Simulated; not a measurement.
The molecule CCl, multiplicity 2 (the spin of the measured ground state).

D_e counts from the fitted minimum to each atom's lowest state at the same level, without counterpoise.

Frozen-core correlation.

Codes used: the program with Gaussian orbitals. Values without a source in brackets are computed.

Q: One of these levels gives 101.34 kcal/mol for the bond energy D_e. Which?
A) CCSD/def2-TZVPP
B) r2SCAN/def2-TZVPP
C) SVWN5/def2-TZVPP

A: B, r2SCAN/def2-TZVPP. The others give 125.95 (SVWN5/def2-TZVPP), 86.95 (CCSD/def2-TZVPP)
